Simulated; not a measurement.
C$_{4}$H$_{7}$Cl, SMILES `C=CC(C)Cl`, relaxed with RKS PBE0-D4/def2-TZVP from a PBE-D4/def2-SVP geometry. The force threshold is 0.005 eV/Å; the program also tests the step.

Total charge 0; spin multiplicity 1.

Start:

```xyz
12

C     0.972    1.757    0.318
C     0.768    0.549   -0.233
C    -0.039   -0.543    0.400
C    -1.204   -1.019   -0.458
Cl    1.076   -1.970    0.721
H     1.557    2.533   -0.202
H     0.567    2.014    1.311
H     1.192    0.312   -1.226
H    -0.389   -0.225    1.403
H    -1.914   -0.184   -0.623
H    -0.844   -1.375   -1.444
H    -1.742   -1.852    0.034
```

```tsv
step	energy (eV)	largest force (eV/Å)	largest move (Å)
1	-16777.1307	0.510	0.000
2	-16777.1860	0.217	0.033
3	-16777.1907	0.091	0.017
4 (rejected)	-16777.1903	0.155	0.011
5	-16777.1915	0.032	0.005
6	-16777.1917	0.014	0.010
7	-16777.1918	0.007	0.006
8	-16777.1918	0.007	0.002
9	-16777.1918	0.002	0.001
```

End:

```xyz
12

C     0.954    1.733    0.310
C     0.767    0.541   -0.236
C    -0.029   -0.542    0.400
C    -1.190   -1.004   -0.453
Cl    1.062   -1.949    0.719
H     1.520    2.505   -0.197
H     0.549    1.978    1.286
H     1.188    0.306   -1.211
H    -0.373   -0.225    1.385
H    -1.880   -0.170   -0.610
H    -0.839   -1.352   -1.426
H    -1.728   -1.820    0.033
```

It took 30 s on 4 threads of an Arm Neoverse V1 on a shared host, with 0.51 GiB of host memory at the peak.
